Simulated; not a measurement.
TePb (rock salt, Fm-3m), DFT-r²SCAN with PAW potentials, all energies at zero smearing, with the estimated change up to a 700 eV cutoff added, with one set of potentials and settings (totals compare only within such a set). Cell of 2 atoms (1 Te, 1 Pb): -18918.828 eV.

| element | reference phase | E (eV/atom) |
|---|---|---|
| Te | P3_121, 3 atoms in the cell | -6994.9041 |
| Pb | Fm-3m, 1 atoms in the cell | -11922.9168 |

Formation energy per atom, worked out: (-18918.828 − 1×(-6994.9041) − 1×(-11922.9168))/2 = -0.504 eV/atom (-49 kJ per mol of atoms), at 0 K, without zero-point energy or fitted corrections.

Measured, for comparison: ΔH_f (eV/atom) -0.37 [room temperature; 298 K; as given in CRC Handbook of Chemistry and Physics, Standard Thermodynamic Properties of Chemical Substances] against -0.50. The calculation is for a static lattice.

The cell was relaxed with r²SCAN under the symmetry of its start. The references are the lowest solids computed at this level, not always the standard phases. Spin–orbit coupling is left out wherever it is not named.

Potentials: the earlier of the program's two PAW sets. The files were generated under PBE; for other functionals the program regenerates the frozen cores, and for LDA and PBEsol the local potential too.
